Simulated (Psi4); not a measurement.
# [NO2]+ (SMILES O=[N+]=O) at OMP2/def2-TZVPPD (density fitting for correlation), part 2 of 2

Psi4 1.11. The steps go on from the part before.

### 3 The triplet at the same level

Input file no2.xyz:

```xyz
3
NO2
O     -0.572980     0.927020    -0.209580
N     -0.000010    -0.000010     0.000000
O      0.572990    -0.927010     0.209580
```

Input file run.py:

```python
import numpy as np
from ase.calculators.psi4 import Psi4
from ase.io import read

mol = read('no2.xyz')
calc = Psi4(atoms=mol, method='omp2', basis='def2-TZVPPD', memory='2200MB', num_threads=1, charge=1, multiplicity=3, label='no2', reference='uhf')
calc.psi4.set_options({'puream': True, 'e_convergence': 1e-09, 'd_convergence': 1e-08, 'scf_type': 'pk', 'num_frozen_docc': 3, 'maxiter': 100})
mol.calc = calc

print(f'energy: {mol.get_potential_energy():.6f} eV')
```

Command:

```console
$ python run.py
```

no2.dat:

```text
=> Loading Basis Set <=

    Name: DEF2-TZVPPD
    Role: ORBITAL
    Keyword: BASIS

         ---------------------------------------------------------
                                   SCF
                              UHF Reference
                        1 Threads,   2098 MiB Core
         ---------------------------------------------------------

  ==> Geometry <==

    Molecular point group: c1
    Full point group: C1

    Geometry (in Angstrom), charge = 1, multiplicity = 3:

       Center              X                  Y                   Z               Mass
    ------------   -----------------  -----------------  -----------------  -----------------
         O           -0.572980433076     0.927019566924    -0.209580000000    15.994914619570
         N           -0.000010433076    -0.000010433076     0.000000000000    14.003074004430
         O            0.572989566924    -0.927010433076     0.209580000000    15.994914619570

  Running in c1 symmetry.

  Rotational constants: A = 4052477552.11949  B =      0.42788  C =      0.42788 [cm^-1]
  Rotational constants: A = 121490220633972.40625  B =  12827.38939  C =  12827.38939 [MHz]
  Nuclear repulsion =   68.664162171166467

  Charge       = 1
  Multiplicity = 3
  Electrons    = 22
  Nalpha       = 12
  Nbeta        = 10

  ==> Algorithm <==

  SCF Algorithm Type is PK.
  DIIS enabled.
  MOM disabled.
  Fractional occupation disabled.
  Guess Type is SAD.
  Energy threshold   = 1.00e-09
  Density threshold  = 1.00e-08
  Integral threshold = 1.00e-12

  ==> Primary Basis <==

  Basis Set: DEF2-TZVPPD
    Blend: DEF2-TZVPPD
    Number of shells: 41
    Number of basis functions: 117
    Number of Cartesian functions: 135
    Spherical Harmonics?: true
    Max angular momentum: 3

  ==> Integral Setup <==

  Using in-core PK algorithm.
   Calculation information:
      Number of atoms:                   3
      Number of AO shells:              41
      Number of primitives:             68
      Number of atomic orbitals:       135
      Number of basis functions:       117

      Integral cutoff                 1.00e-12
      Number of threads:                 1

  Performing in-core PK
  Using 47658312 doubles for integral storage.
  We computed 362161 shell quartets total.
  Whereas there are 371091 unique shell quartets.

  ==> DiskJK: Disk-Based J/K Matrices <==

    J tasked:                  Yes
    K tasked:                  Yes
    wK tasked:                  No
    Memory [MiB]:             1573
    Schwarz Cutoff:          1E-12

  Minimum eigenvalue in the overlap matrix is 4.5847899212E-05.
  Reciprocal condition number of the overlap matrix is 6.1477810673E-06.
    Using symmetric orthogonalization.

  ==> Pre-Iterations <==

  SCF Guess: Superposition of Atomic Densities via on-the-fly atomic UHF (no occupation information).

   -------------------------
    Irrep   Nso     Nmo
   -------------------------
     A        117     117
   -------------------------
    Total     117     117
   -------------------------

  ==> Iterations <==

                        Total Energy        Delta E     RMS |[F,P]|

   @UHF iter SAD:  -203.97268326982697   -2.03973e+02   0.00000e+00
   @UHF iter   1:  -203.47883590616513    4.93847e-01   4.27595e-03 ADIIS/DIIS
   @UHF iter   2:  -203.58557232372206   -1.06736e-01   2.17394e-03 ADIIS/DIIS
   @UHF iter   3:  -203.60721884624471   -2.16465e-02   6.42346e-04 ADIIS/DIIS
   @UHF iter   4:  -203.61114005314354   -3.92121e-03   2.62637e-04 ADIIS/DIIS
   @UHF iter   5:  -203.61219121745188   -1.05116e-03   1.01700e-04 ADIIS/DIIS
   @UHF iter   6:  -203.61245042867645   -2.59211e-04   3.62238e-05 DIIS
   @UHF iter   7:  -203.61248324793337   -3.28193e-05   1.52028e-05 DIIS
   @UHF iter   8:  -203.61249014876148   -6.90083e-06   5.99316e-06 DIIS
   @UHF iter   9:  -203.61249131136475   -1.16260e-06   1.89809e-06 DIIS
   @UHF iter  10:  -203.61249141309548   -1.01731e-07   4.73235e-07 DIIS
   @UHF iter  11:  -203.61249141672300   -3.62752e-09   2.28270e-07 DIIS
   @UHF iter  12:  -203.61249141713614   -4.13138e-10   6.16539e-08 DIIS
   @UHF iter  13:  -203.61249141719108   -5.49392e-11   1.92845e-08 DIIS
   @UHF iter  14:  -203.61249141720214   -1.10560e-11   1.30522e-08 DIIS
   @UHF iter  15:  -203.61249141721095   -8.81073e-12   1.19650e-08 DIIS
   @UHF iter  16:  -203.61249141723408   -2.31353e-11   9.60129e-09 DIIS
  Energy and wave function converged.

  ==> Post-Iterations <==

   @Spin Contamination Metric:   1.929136119E-02
   @S^2 Expected:                2.000000000E+00
   @S^2 Observed:                2.019291361E+00
   @S   Expected:                1.000000000E+00
   @S   Observed:                1.000000000E+00

    Orbital Energies [Eh]
    ---------------------

    Alpha Occupied:

       1A    -21.127476     2A    -21.127436     3A    -16.145478
       4A     -2.122662     5A     -2.000469     6A     -1.312161
       7A     -1.306639     8A     -1.200284     9A     -1.178577
      10A     -1.128661    11A     -0.970417    12A     -0.731097

    Alpha Virtual:

      13A     -0.189315    14A     -0.145839    15A     -0.074080
      16A     -0.070845    17A     -0.061677    18A     -0.033774
      19A     -0.014187    20A     -0.011653    21A      0.035630
[... 31 lines of this table left out ...]
     115A     34.178660   116A     45.483126   117A     46.628665

    Beta Occupied:

       1A    -21.086272     2A    -21.086243     3A    -16.127452
       4A     -2.032751     5A     -1.890675     6A     -1.213735
       7A     -1.152929     8A     -1.142755     9A     -1.015707
      10A     -0.920120

    Beta Virtual:

      11A     -0.372055    12A     -0.165871    13A     -0.134822
      14A     -0.082701    15A     -0.069898    16A     -0.059723
      17A     -0.033447    18A     -0.016734    19A     -0.011004
[... 32 lines of this table left out ...]
     116A     45.506482   117A     46.650741

    Final Occupation by Irrep:
              A
    DOCC [    10 ]
    SOCC [     2 ]
    NA   [    12 ]
    NB   [    10 ]

  @UHF Final Energy:  -203.61249141723408

   => Energetics <=

    Nuclear Repulsion Energy =             68.6641621711664669
    One-Electron Energy =                -406.5333119241309987
    Two-Electron Energy =                 134.2566583357304353
    Total Energy =                       -203.6124914172340823

  UHF NO Occupations:
  HONO-2 :   10  A 1.9960027
  HONO-1 :   11  A 1.0000000
  HONO-0 :   12  A 1.0000000
  LUNO+0 :   13  A 0.0039973
  LUNO+1 :   14  A 0.0026137
  LUNO+2 :   15  A 0.0016631
  LUNO+3 :   16  A 0.0008832

Computation Completed

Properties will be evaluated at   0.000000,   0.000000,   0.000000 [a0]

Properties computed using the SCF density matrix

 Multipole Moments:

 ------------------------------------------------------------------------------------
     Multipole            Electronic (a.u.)      Nuclear  (a.u.)        Total (a.u.)
 ------------------------------------------------------------------------------------

 L = 1.  Multiply by 2.5417464519 to convert [e a0] to [Debye]
 Dipole X            :          0.0000077            0.0000001            0.0000078
 Dipole Y            :          0.0000144            0.0000001            0.0000144
 Dipole Z            :          0.0000027            0.0000000            0.0000027
 Magnitude           :                                                    0.0000166

 ------------------------------------------------------------------------------------

	total time  =          6 seconds =       0.10 minutes
  Constructing Basis Sets for DFOCC...

   => Loading Basis Set <=

    Name: (DEF2-TZVPPD AUX)
    Role: JKFIT
    Keyword: DF_BASIS_SCF

   => Loading Basis Set <=

    Name: (DEF2-TZVPPD AUX)
    Role: RIFIT
    Keyword: DF_BASIS_CC

  Module DFOCC Options:
  ----------------------------------------------------------------------------
  ACTIVE                        => (empty)
  BASIS_RELATIVISTIC            => (empty)
  BENCH                         => (empty)
  CC_DIIS_MAX_VECS              => (empty)
  CC_DIIS_MIN_VECS              => (empty)
  CC_LAMBDA                     => (empty)
  CC_MAXITER                    => (empty)
  CC_TYPE                       => (empty)
  CHOLESKY                      => FALSE           !
  CHOLESKY_TOLERANCE            => (empty)
  CI_TYPE                       => (empty)
  COMPUT_S2                     => (empty)
  CUBEPROP_BASIS_FUNCTIONS      => (empty)
  CUBEPROP_FILEPATH             => (empty)
  CUBEPROP_ISOCONTOUR_THRESHOLD => (empty)
  CUBEPROP_ORBITALS             => (empty)
  CUBEPROP_TASKS                => (empty)
  CUBIC_BASIS_TOLERANCE         => (empty)
  CUBIC_BLOCK_MAX_POINTS        => (empty)
  CUBIC_GRID_OVERAGE            => (empty)
  CUBIC_GRID_SPACING            => (empty)
  CUTOFF                        => (empty)
  DDX                           => (empty)
  DEBUG                         => (empty)
  DERTYPE                       => (empty)
  DF_BASIS_CC                   => (empty)
  DIE_IF_NOT_CONVERGED          => (empty)
  DKH_ORDER                     => (empty)
  DOCC                          => (empty)
  DO_DIIS                       => (empty)
  DO_LEVEL_SHIFT                => (empty)
  DO_SCS                        => FALSE           !
  DO_SOS                        => FALSE           !
  E3_SCALE                      => (empty)
  EKT_IP                        => (empty)
  EXTERNAL_POTENTIAL_SYMMETRY   => (empty)
  E_CONVERGENCE                 => 1e-09           !
  FREEZE_CORE                   => (empty)
  FREEZE_CORE_POLICY            => (empty)
  FROZEN_DOCC                   => (empty)
  FROZEN_UOCC                   => (empty)
  HESS_TYPE                     => (empty)
  INTEGRAL_CUTOFF               => (empty)
  INTEGRAL_PACKAGE              => (empty)
  LEVEL_SHIFT                   => (empty)
  LINEQ_SOLVER                  => (empty)
  LITERAL_CFOUR                 => (empty)
  LS_THC_BASIS_TOLERANCE        => (empty)
  LS_THC_DF                     => (empty)
  LS_THC_PRUNING_SCHEME         => (empty)
  LS_THC_RADIAL_POINTS          => (empty)
  LS_THC_SPHERICAL_POINTS       => (empty)
  LS_THC_S_EPSILON              => (empty)
  LS_THC_WEIGHTS_TOLERANCE      => (empty)
  MAT_NUM_COLUMN_PRINT          => (empty)
  MAX_MOGRAD_CONVERGENCE        => (empty)
  MAX_RADIAL_MOMENT             => (empty)
  MBIS_D_CONVERGENCE            => (empty)
  MBIS_MAXITER                  => (empty)
  MBIS_PRUNING_SCHEME           => (empty)
  MBIS_RADIAL_POINTS            => (empty)
  MBIS_SPHERICAL_POINTS         => (empty)
  MOLDEN_WITH_VIRTUAL           => (empty)
  MOLDEN_WRITE                  => (empty)
  MO_DIIS_NUM_VECS              => (empty)
  MO_MAXITER                    => (empty)
  MO_STEP_MAX                   => (empty)
  MP2_AMP_TYPE                  => (empty)
  MP2_OS_SCALE                  => (empty)
  MP2_SOS_SCALE                 => (empty)
  MP2_SOS_SCALE2                => (empty)
  MP2_SS_SCALE                  => (empty)
  MP2_TYPE                      => (empty)
  MP_TYPE                       => (empty)
  NAT_ORBS                      => FALSE           !
  NUM_FROZEN_DOCC               => 3               !
  NUM_FROZEN_UOCC               => (empty)
  NUM_GPUS                      => (empty)
  OCC_ORBS_PRINT                => (empty)
  OEPROP                        => (empty)
  OO_SCALE                      => (empty)
  OPT_METHOD                    => (empty)
  ORBITAL_OPTIMIZER_PACKAGE     => (empty)
  ORB_OPT                       => TRUE            !
  ORB_RESP_SOLVER               => (empty)
  ORTH_TYPE                     => (empty)
  PARENT_SYMMETRY               => (empty)
  PCG_BETA_TYPE                 => (empty)
  PCG_CONVERGENCE               => (empty)
  PCG_MAXITER                   => (empty)
  PCM                           => (empty)
  PE                            => (empty)
  PPL_TYPE                      => (empty)
  PRINT                         => (empty)
  PRINT_NOONS                   => (empty)
  PROPERTIES                    => (empty)
  PROPERTIES_ORIGIN             => (empty)
  PUREAM                        => TRUE            !
  QCHF                          => (empty)
  QC_MODULE                     => (empty)
  RAS1                          => (empty)
  RAS2                          => (empty)
  RAS3                          => (empty)
  RAS4                          => (empty)
  READ_SCF_3INDEX               => (empty)
  REGULARIZATION                => (empty)
  REG_PARAM                     => (empty)
  RELATIVISTIC                  => (empty)
  REMP_A                        => (empty)
  RESTRICTED_DOCC               => (empty)
  RESTRICTED_UOCC               => (empty)
  RMS_MOGRAD_CONVERGENCE        => (empty)
  R_CONVERGENCE                 => (empty)
  SCF_TYPE                      => PK              !
  SCREENING                     => (empty)
  SCS_TYPE                      => (empty)
  SOCC                          => (empty)
  SOS_TYPE                      => (empty)
  TRIPLES_IABC_TYPE             => (empty)
  WFN                           => (empty)
  WFN_TYPE                      => DF-OMP2         !
  WRITER_FILE_LABEL             => (empty)
  ZORA_BASIS_TOLERANCE          => (empty)
  ZORA_NR_DEBUG                 => (empty)
  ZORA_PRUNING_SCHEME           => (empty)
  ZORA_RADIAL_POINTS            => (empty)
  ZORA_SPHERICAL_POINTS         => (empty)

	Warning: cc_lambda option is changed to TRUE
	For this residual convergence, default PCG convergence is:     1.00e-07
	For this energy convergence, default RMS orbital gradient is:     3.16e-07
	For this energy convergence, default MAX orbital gradient is:     2.00e-06

 ==============================================================================
 ==============================================================================
 ==============================================================================

                      DF-OMP2 (DF-OO-MP2)

 ==============================================================================
 ==============================================================================
 ==============================================================================

	MO Hessian type is changed to 'APPROX_DIAG'
	MO spaces...

	 FC   AOCC   BOCC  AVIR   BVIR   FV
	------------------------------------------
	  3     9     7   105    107     0
	Number of basis functions in the DF-HF basis: 231
	Number of basis functions in the DF-CC basis: 276

	Minimum required memory for amplitudes:     20.44 MB

	Computing DF-MP2 energy using SCF MOs (Canonical DF-MP2)...
	=======================================================================
	Nuclear Repulsion Energy (a.u.)    :    68.66416217116647
	DF-HF Energy (a.u.)                :  -203.61249141723408
	REF Energy (a.u.)                  :  -203.61249141723408
	Alpha-Alpha Contribution (a.u.)    :    -0.08293520915685
	Alpha-Beta Contribution (a.u.)     :    -0.41309922189510
	Beta-Beta Contribution (a.u.)      :    -0.06740951543645
	Scaled_SS Correlation Energy (a.u.):    -0.05011490819777
	Scaled_OS Correlation Energy (a.u.):    -0.49571906627412
	DF-SCS-MP2 Total Energy (a.u.)     :  -204.15832539170597
	DF-SOS-MP2 Total Energy (a.u.)     :  -204.14952040569770
	DF-SCS(N)-MP2 Total Energy (a.u.)  :  -203.87709813251828
	DF-MP2 Correlation Energy (a.u.)   :    -0.56344394648840
	DF-MP2 Total Energy (a.u.)         :  -204.17593536372249
	=======================================================================

	Number of alpha independent-pairs:1287
	Number of beta independent-pairs :1091

 ==============================================================================
 ================ Performing DF-OMP2 iterations... ============================
 ==============================================================================
	            Minimizing DF-MP2-L Functional
	            ------------------------------
 Iter       E_total           DE           RMS MO Grad      MAX MO Grad      RMS T2
 ----    ---------------    ----------     -----------      -----------     ----------
	successfully fired up coupled DIIS...
   1     -204.1925836824     -1.66e-02       3.30e-03         6.96e-02        3.49e-05
   2     -204.1980938094     -5.51e-03       2.12e-03         5.01e-02        2.14e-05
   3     -204.2020810976     -3.99e-03       6.11e-04         1.94e-02        3.12e-05
[... 22 lines of this table left out ...]
  26     -204.2025671132     -3.98e-13       1.24e-08         3.39e-07        4.07e-11

 ==============================================================================
 ======================== DF-OMP2 ITERATIONS ARE CONVERGED ====================
 ==============================================================================

	Computing MP2 energy using optimized MOs...
	=======================================================================
	Nuclear Repulsion Energy (a.u.)    :    68.66416217116647
	DF-HF Energy (a.u.)                :  -203.61249141723408
	REF Energy (a.u.)                  :  -203.58042603933711
	Alpha-Alpha Contribution (a.u.)    :    -0.08847984446105
	Alpha-Beta Contribution (a.u.)     :    -0.45181658111636
	Beta-Beta Contribution (a.u.)      :    -0.08184464833869
	Scaled_SS Correlation Energy (a.u.):    -0.05677483093325
	Scaled_OS Correlation Energy (a.u.):    -0.54217989733963
	DF-SCS-MP2 Total Energy (a.u.)     :  -204.17938076760998
	DF-SOS-MP2 Total Energy (a.u.)     :  -204.12260593667673
	DF-SCS(N)-MP2 Total Energy (a.u.)  :  -203.88019714666464
	DF-MP2 Correlation Energy (a.u.)   :    -0.59007569601914
	DF-MP2 Total Energy (a.u.)         :  -204.20256711325322
	=======================================================================

	=======================================================================
	================ DF-OMP2 FINAL RESULTS ================================
	=======================================================================
	Nuclear Repulsion Energy (a.u.)    :    68.66416217116647
	DF-HF Energy (a.u.)                :  -203.61249141723408
	REF Energy (a.u.)                  :  -203.58042603933711
	DF-SCS-OMP2 Total Energy (a.u.)    :  -204.17938076760998
	DF-SOS-OMP2 Total Energy (a.u.)    :  -204.12260593667673
	DF-SCS(N)-OMP2 Total Energy (a.u.) :  -203.88019714666464
	DF-OMP2 Correlation Energy (a.u.)  :    -0.59007569593851
	Edfomp2 - Eref (a.u.)              :    -0.62214107383548
	DF-OMP2 Total Energy (a.u.)        :  -204.20256711317259
	=======================================================================

	total time  =         46 seconds =       0.77 minutes
```

On the terminal:

```text
energy: -5556.634881 eV
```

Wall time 54 s (1 thread of Intel Xeon Platinum 8259CL at 2.50GHz (Skylake/Cascade Lake), shared host); peak memory 0.56 GiB.

### 4 Outcome

The summary covers parts 1 to 2.

Level: OMP2/def2-TZVPPD (density fitting for correlation), 3 core orbitals frozen.

| quantity | value |
| --- | --- |
| singlet: total energy | -204.48596 Eh |
| singlet: HOMO energy (Hartree–Fock orbitals) | -25.12 eV |
| singlet: LUMO energy (Hartree–Fock orbitals) | -6.04 eV |
| singlet: HOMO–LUMO gap (Hartree–Fock orbitals) | 19.08 eV |
| singlet: correlation energy (3 core orbitals frozen) | -708.4 mEh |
| triplet: total energy | -204.20257 Eh |
| triplet: HOMO energy (Hartree–Fock orbitals) (highest over α and β) | -19.89 eV |
| triplet: LUMO energy (Hartree–Fock orbitals) (lowest over α and β) | -10.12 eV |
| triplet: correlation energy (3 core orbitals frozen) | -590.1 mEh |
| triplet: ⟨S²⟩ of the reference determinant | 2.019 |
| vertical energy of the triplet above the singlet | 7.712 eV |

**Reading.** At this shape the triplet lies 7.71 eV (178 kcal/mol) above the singlet.
